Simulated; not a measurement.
**Tetradymite Sb₂Te₃: elastic constant C13 by level of theory**

No measured value is used here.

```
level (code)         value (GPa)  cell (Å³/atom)
-------------------  -----------  --------------
LDA                31.7           30.72
PBEsol             26.2           31.47
PBE-D3(BJ)         28.1           31.48
r²SCAN             11.5           34.09
```

LDA: LDA has no dispersion term either, though it tends to give short spacings of layers, chains or molecules. PBEsol, r²SCAN: the cell comes from a level without a dispersion term, which matters for the spacing of layers, chains or molecules. PBE-D3(BJ): the dispersion coefficients are held fixed in the derivatives. Each level is taken at its own relaxed cell. Cutoffs differ between the levels. The program's density-functional and Hartree–Fock values are scalar-relativistic unless marked +SOC, with PAW data made under PBE.

The program is a first-principles code.
